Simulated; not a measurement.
The gradient vanishes at this geometry of CH4.

```xyz
5

C      0.0000     0.0000     0.5105
H      0.9395     0.0000    -0.1277
H      0.0000     0.9395    -0.1277
H     -0.9395     0.0000    -0.1277
H      0.0000    -0.9395    -0.1277
```
Charge 0, spin multiplicity 1.

Problem. Minimum or saddle, according to frozen-core MP2/def2-TZVP, restricted as run?

Solution. Saddle of order 3, 987i, 598i, 598i cm⁻¹. Modes (cm⁻¹): 987i, 598i, 598i, 1173, 1383, 2738, 2801, 2927, 2927. The lowest imaginary mode moves mainly H2, H3, H4, H5. Stepping along it and relaxing lowers the energy by 478.8 kJ/mol: the bonds are kept, in a shape that is tetrahedral (that point against this one: C–H 1.09 against 1.14 Å; sorted bond angles differing by up to 38°), and the point group is then Td (minimum).
